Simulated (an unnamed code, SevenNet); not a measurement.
# How the lattice parameter c of α-phase B moves with the method

No measured value is used here.

| level (code) | value (Å) |
|---|---|
| SevenNet-l3i5 | 12.547 |
| PBE (unnamed code) | 12.546 |
| PBE-D3(BJ) (unnamed code) | 12.464 |
| r²SCAN (unnamed code) | ___ |
| Hartree–Fock (unnamed code) | 12.604 |

### Question
Complete the blanks.

### Answer

- r²SCAN (unnamed code), value (Å): 12.514

Cutoffs and k meshes differ between the levels. The unnamed code's density-functional and Hartree–Fock values are scalar-relativistic unless marked +SOC, with PAW data made under PBE.

Machine-learned potentials (SevenNet-l3i5) are trained on DFT data: a solid inside that data is no test of them.
